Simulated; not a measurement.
Results of r²SCAN (plane waves, PAW) for wurtzite ZnSe (metastable phase).

Settings: plane-wave cutoff 560 eV, 12×12×6 k mesh (along the axes of the cell as run), Fermi–Dirac smearing 0.01 eV, scalar-relativistic PAW data made under PBE.

Shape and atoms are relaxed at each volume.

The direct gap at Γ against volume; x = 100 ln(V/22.756 Å³). One gap is withheld.

```tsv
V (Å³/atom)	x	gap (eV)
21.846	-4.08	2.096
22.301	-2.02	2.006
22.756	0.00	1.919
23.211	1.98	1.833
23.667	3.93	?
```

Question: Fit a straight line to the rows shown, give the volume deformation potential and predict the withheld gap.

Answer: Means of the 4 rows: x̄ = -1.030, ȳ = 1.9635 eV. Σ(x − x̄)(y − ȳ) = -0.8848 and Σ(x − x̄)² = 20.404, so the slope is -0.0434 eV per unit of x, and dE_g/d ln V = -4.3 eV. At x = 3.93: 1.9635 + (-0.0434) × (3.93 − (-1.030)) = 1.748 eV. The run gives 1.751 eV, 0.003 eV above the line.

Spin–orbit coupling is not included.

Note: the bulk modulus comes from volumes at which shape and atoms were relaxed.

The program is a quantum-chemistry and plane-wave code.
